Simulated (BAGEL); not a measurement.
**UHF/def2-SVP (density fitting with qzvpp-jkfit) run of C4H4O− (SMILES [O-][C]1C=CC1)**

What is the energy change on altering one bond length of C4H4O− at UHF/def2-SVP (density fitting with qzvpp-jkfit)? 

The results are computed with BAGEL 1.2.2.

3 further runs of the same task are left out: 2 that didn't finish, 1 set aside as unsound or not needed. Runs told in other sessions of the task aren't counted.

## 1. Starting point

C4H4O− has 9 atoms, charge -1, and is taken as a doublet. As SMILES, `[O-][C]1C=CC1`. Geometry: relaxed at GFN2-xTB.

Bond lengths: O1–C2 1.258 Å, C2–C3 1.403 Å, C3–C4 1.402 Å, C2–C5 1.561 Å, C4–C5 1.510 Å, C3–H6 1.085 Å, C4–H7 1.077 Å, C5–H8 1.098 Å, C5–H9 1.098 Å. Some angles: O1–C2–C3 138.6°, O1–C2–C5 131.6°, C3–C2–C5 89.8°, C2–C3–C4 94.3°, C3–C4–C5 91.9°, C2–C5–C4 84.1°, C2–C3–H6 133.4°, C4–C3–H6 132.4°, C3–C4–H7 135.7°, C5–C4–H7 132.0°.

## 2. The energy at UHF/def2-SVP (density fitting with qzvpp-jkfit)

Contents of hf.json:

```json
{ "bagel": [

{
  "title": "molecule",
  "basis": "svp",
  "df_basis": "qzvpp-jkfit",
  "angstrom": true,
  "geometry": [
    { "atom": "O", "xyz": [    1.346460,   -1.258470,    1.349300 ] },
    { "atom": "C", "xyz": [    0.701210,   -0.499250,    0.580690 ] },
    { "atom": "C", "xyz": [    0.935990,    0.616050,   -0.238060 ] },
    { "atom": "C", "xyz": [   -0.401030,    0.728860,   -0.645970 ] },
    { "atom": "C", "xyz": [   -0.804770,   -0.475160,    0.170570 ] },
    { "atom": "H", "xyz": [    1.822040,    1.199450,   -0.466380 ] },
    { "atom": "H", "xyz": [   -0.943000,    1.337270,   -1.350910 ] },
    { "atom": "H", "xyz": [   -1.145670,   -1.355030,   -0.390690 ] },
    { "atom": "H", "xyz": [   -1.511220,   -0.293720,    0.991460 ] }
  ]
},
{
  "title": "uhf",
  "charge": -1,
  "nopen": 1
},
{
  "title": "print",
  "file": "orbitals.molden",
  "orbitals": true
}

]}
```

Launch:

```console
$ BAGEL_NUM_THREADS=1 BAGEL hf.json > hf.out
```

The program printed:

```text
* using 1 threads per process

  ===============================================================
  ===============================================================

  *** Geometry ***

  { "atom" : "O", "xyz" : [      2.544441,     -2.378164,      2.549807 ] },
  { "atom" : "C", "xyz" : [      1.325095,     -0.943446,      1.097345 ] },
  { "atom" : "C", "xyz" : [      1.768765,      1.164166,     -0.449868 ] },
  { "atom" : "C", "xyz" : [     -0.757837,      1.377346,     -1.220706 ] },
  { "atom" : "C", "xyz" : [     -1.520795,     -0.897922,      0.322331 ] },
  { "atom" : "H", "xyz" : [      3.443157,      2.266632,     -0.881330 ] },
  { "atom" : "H", "xyz" : [     -1.782012,      2.527074,     -2.552850 ] },
  { "atom" : "H", "xyz" : [     -2.165003,     -2.560636,     -0.738297 ] },
  { "atom" : "H", "xyz" : [     -2.855792,     -0.555050,      1.873588 ] },

  Number of auxiliary basis functions:      449

  Since a DF basis is specified, we compute 2- and 3-index integrals:
    o Being stored without compression. Storage requirement is 0.029 GB

  Number of basis functions:       90
  Number of electrons      :       36

    * METHOD: MOLECULE                             0.21

  *** Open-shell HF ***

  === Nuclear Repulsion ===
   151.5264961026

      * DIIS with orbital gradients will be used.

  === UHF iteration (svp) ===
      0       -228.12400394          0.03610961           0.13
      1       -228.31381137          0.02016780           0.13
      2       -228.35589532          0.01188916           0.13
      3       -228.38014985          0.00198836           0.13
      4       -228.38128572          0.00068362           0.13
      5       -228.38188194          0.00027116           0.13
      6       -228.38219012          0.00013581           0.13
      7       -228.38227530          0.00007632           0.13
      8       -228.38228398          0.00004554           0.13
      9       -228.38229521          0.00002759           0.13
     10       -228.38230040          0.00001400           0.13
     11       -228.38230236          0.00000893           0.13
     12       -228.38230336          0.00000331           0.13
     13       -228.38230359          0.00000134           0.13
     14       -228.38230360          0.00000096           0.13
     15       -228.38230361          0.00000070           0.13
     16       -228.38230362          0.00000043           0.13
     17       -228.38230362          0.00000021           0.13
     18       -228.38230362          0.00000013           0.13
     19       -228.38230362          0.00000006           0.13
     20       -228.38230362          0.00000005           0.13
     21       -228.38230362          0.00000003           0.13
     22       -228.38230362          0.00000002           0.13
     23       -228.38230362          0.00000001           0.13
    * SCF iteration converged.

    * S^2 (UHF) is 0.8141

    * Permanent dipole moment:
           (    0.928013,    -0.563625,     0.722529) a.u.

    * METHOD: UHF                                  3.28

    * METHOD: PRINT                                0.01

  ===============================================================
```

Run time: 3.9 s. Hardware: 1 thread of Arm Neoverse V2, shared host.

## 3. The distorted shape at the same level

Contents of input.json:

```json
{ "bagel": [

{
  "title": "molecule",
  "basis": "svp",
  "df_basis": "qzvpp-jkfit",
  "angstrom": true,
  "geometry": [
    { "atom": "O", "xyz": [    1.755542,   -0.202620,    2.022816 ] },
    { "atom": "C", "xyz": [    1.110292,    0.556600,    1.254206 ] },
    { "atom": "C", "xyz": [    1.345072,    1.671900,    0.435456 ] },
    { "atom": "C", "xyz": [    0.008052,    1.784710,    0.027546 ] },
    { "atom": "C", "xyz": [   -0.395688,    0.580690,    0.844086 ] },
    { "atom": "H", "xyz": [    2.231122,    2.255300,    0.207136 ] },
    { "atom": "H", "xyz": [   -0.533918,    2.393120,   -0.677394 ] },
    { "atom": "H", "xyz": [   -1.145670,   -1.355030,   -0.390690 ] },
    { "atom": "H", "xyz": [   -1.102138,    0.762130,    1.664976 ] }
  ]
},
{ "title": "uhf", "charge": -1, "nopen": 1 },
{ "title": "print", "file": "orbitals.molden", "orbitals": true }

]}
```

Launch:

```console
$ BAGEL_NUM_THREADS=1 BAGEL input.json > input.out
```

The program printed:

```text
* using 1 threads per process

  ===============================================================
  ===============================================================

  *** Geometry ***

  { "atom" : "O", "xyz" : [      3.317494,     -0.382896,      3.822568 ] },
  { "atom" : "C", "xyz" : [      2.098148,      1.051822,      2.370106 ] },
  { "atom" : "C", "xyz" : [      2.541818,      3.159433,      0.822893 ] },
  { "atom" : "C", "xyz" : [      0.015216,      3.372613,      0.052054 ] },
  { "atom" : "C", "xyz" : [     -0.747742,      1.097345,      1.595091 ] },
  { "atom" : "H", "xyz" : [      4.216210,      4.261899,      0.391430 ] },
  { "atom" : "H", "xyz" : [     -1.008959,      4.522341,     -1.280089 ] },
  { "atom" : "H", "xyz" : [     -2.165003,     -2.560636,     -0.738297 ] },
  { "atom" : "H", "xyz" : [     -2.082739,      1.440217,      3.146349 ] },

  Number of auxiliary basis functions:      449

  Since a DF basis is specified, we compute 2- and 3-index integrals:
    o Being stored without compression. Storage requirement is 0.029 GB

  Number of basis functions:       90
  Number of electrons      :       36

    * METHOD: MOLECULE                             0.21

  *** Open-shell HF ***

  === Nuclear Repulsion ===
   148.1710907368

      * DIIS with orbital gradients will be used.

  === UHF iteration (svp) ===
      0       -227.92542823          0.03583119           0.14
      1       -228.13124208          0.02335924           0.14
      2       -228.19706856          0.01367976           0.14
      3       -228.23197179          0.00250756           0.14
      4       -228.23746307          0.00141562           0.14
      5       -228.24330073          0.00133362           0.14
      6       -228.24571129          0.00128753           0.14
      7       -228.25611427          0.00079711           0.14
      8       -228.25751267          0.00060252           0.14
      9       -228.25891514          0.00028201           0.14
     10       -228.25893883          0.00037227           0.14
     11       -228.25926399          0.00019271           0.14
     12       -228.25968211          0.00014181           0.14
     13       -228.25991641          0.00009309           0.14
     14       -228.26007183          0.00006544           0.14
     15       -228.26018441          0.00005426           0.14
     16       -228.26025459          0.00004701           0.14
     17       -228.26029555          0.00004851           0.14
     18       -228.26030222          0.00004174           0.14
     19       -228.26031379          0.00004077           0.14
     20       -228.26033870          0.00003904           0.14
     21       -228.26037022          0.00003976           0.14
     22       -228.26043186          0.00003895           0.14
     23       -228.26041537          0.00003619           0.14
     24       -228.26047313          0.00003744           0.14
     25       -228.26052345          0.00003144           0.14
     26       -228.26054708          0.00001830           0.14
     27       -228.26054395          0.00001035           0.14
     28       -228.26054662          0.00000475           0.14
     29       -228.26054654          0.00000347           0.14
     30       -228.26054715          0.00000259           0.14
     31       -228.26054719          0.00000233           0.14
     32       -228.26054723          0.00000179           0.14
     33       -228.26054728          0.00000094           0.14
     34       -228.26054729          0.00000062           0.14
     35       -228.26054729          0.00000027           0.14
     36       -228.26054729          0.00000018           0.14
     37       -228.26054729          0.00000017           0.14
     38       -228.26054729          0.00000014           0.14
     39       -228.26054729          0.00000012           0.14
     40       -228.26054730          0.00000011           0.14
     41       -228.26054730          0.00000007           0.14
     42       -228.26054730          0.00000005           0.14
     43       -228.26054730          0.00000002           0.14
     44       -228.26054730          0.00000001           0.14
     45       -228.26054730          0.00000001           0.14
    * SCF iteration converged.

    * S^2 (UHF) is 1.0069

    * Permanent dipole moment:
           (   -0.821261,    -2.418113,     0.012102) a.u.

    * METHOD: UHF                                  6.48

    * METHOD: PRINT                                0.01

  ===============================================================
```

It took 6.9 s on 1 thread of Arm Neoverse V2, shared host.

## 4. Summary of results

At UHF/def2-SVP (density fitting with qzvpp-jkfit):

| quantity | value |
| --- | --- |
| first shape: total energy | -228.38230 Eh |
| first shape: ⟨S²⟩ | 0.814 |
| distorted shape: total energy | -228.26055 Eh |
| distorted shape: ⟨S²⟩ | 1.007 |
| energy change with the C5–H8 bond stretched from 1.098 to 2.415 Å | 3.313 eV |

In words: With the C5–H8 bond stretched from 1.098 to 2.415 Å the energy rises by 3.31 eV (76 kcal/mol). The first shape isn't relaxed at this level, so the change isn't measured from a minimum. ⟨S²⟩ (distorted shape) is 1.01 where a pure doublet has 0.75: the reference is spin-contaminated.
